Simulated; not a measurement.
Input file:

```yaml
crystal:
  periodic: [false, false, false]
  atoms:
    - {symbol: Si, position_ang: [0.089978, -0.795962, -0.004672]}
    - {symbol: Cl, position_ang: [-0.074897, 0.379873, -1.666979]}
    - {symbol: Cl, position_ang: [0.001724, 0.347449, 1.672641]}
    - {symbol: H, position_ang: [1.313335, -1.692290, 0.016955]}
    - {symbol: H, position_ang: [-1.246729, -1.711423, -0.085928]}
basis:
  gaussian: {orbitals: cc-pVDZ}
magnetization: {spin_polarized: true, initial_magnetization: 0}
correlation: {method: ccsd, electrons: outside_noble_gas}
accuracy: high
```

```sh
$ dft run in.yaml --threads 1 --pin off --events-out ev --progress --plain --max-ram 2393MiB
```

Log:

```
1432 factors; integrals over basis functions are off by at most 3.6e-9 eV
mean field evaluation 1: about -32902.7689 eV, gradient 1.1e1 eV
mean field evaluation 2: about -32902.7789 eV, gradient 1.1e1 eV
mean field evaluation 4: about -32903.7427 eV, gradient 9.9e-1 eV
mean field evaluation 8: about -32903.7530 eV, gradient 1.4e-5 eV
mean field evaluation 16: about -32903.7288 eV, gradient 9.9e-1 eV
mean field -32903.75302536 eV, -1209.1906207171 hartree, gradient 9.5e-9 eV, S^2 0.000000; 0 other end points of the search recorded, 0 dependent functions left out
15 core orbitals not correlated: weight in the atoms' cores, before any rotation towards them, 1.000 or more for the frozen orbitals, at most 0.000 for the correlated occupied ones
reference -32903.75302536 eV, -1209.1906207171 hartree; 10, 10 occupied and 39, 39 virtual orbitals, 1432 factors
second order -9.97085200 eV of doubles, -0.00000000 eV of singles
cycle   1  -10.74970188 eV  change   -7.8e-1 eV  update   6.6e-2
cycle   2  -10.99686843 eV  change   -2.5e-1 eV  update   2.0e-2
cycle   3  -11.03224022 eV  change   -3.5e-2 eV  update   7.1e-3
cycle   4  -11.03052534 eV  change    1.7e-3 eV  update   1.6e-3
cycle   5  -11.02994569 eV  change    5.8e-4 eV  update   4.6e-4
cycle   6  -11.02986087 eV  change    8.5e-5 eV  update   1.3e-4
cycle   7  -11.02984945 eV  change    1.1e-5 eV  update   4.3e-5
cycle   8  -11.02985672 eV  change   -7.3e-6 eV  update   1.2e-5
cycle   9  -11.02985692 eV  change   -2.0e-7 eV  update   3.7e-6
cycle  10  -11.02985652 eV  change    4.0e-7 eV  update   1.1e-6
cycle  11  -11.02985670 eV  change   -1.8e-7 eV  update   2.4e-7
cycle  12  -11.02985671 eV  change   -1.0e-8 eV  update   8.3e-8
cycle  13  -11.02985673 eV  change   -2.0e-8 eV  update   3.5e-8
cycle  14  -11.02985673 eV  change   -3.4e-9 eV  update   2.1e-8
cycle  15  -11.02985674 eV  change   -1.1e-8 eV  update   8.8e-8
cycle  16  -11.02985673 eV  change    8.3e-9 eV  update   2.2e-8
cycle  17  -11.02985673 eV  change   -1.8e-9 eV  update   5.5e-9
cycle  18  -11.02985673 eV  change    1.5e-9 eV  update   1.9e-9
Total energy: -32914.78288209 eV, -1209.5959604758 hartree
```

Ran on 1 thread of Arm Neoverse V2, shared host: 8 s wall, 0.33 GiB peak host memory.
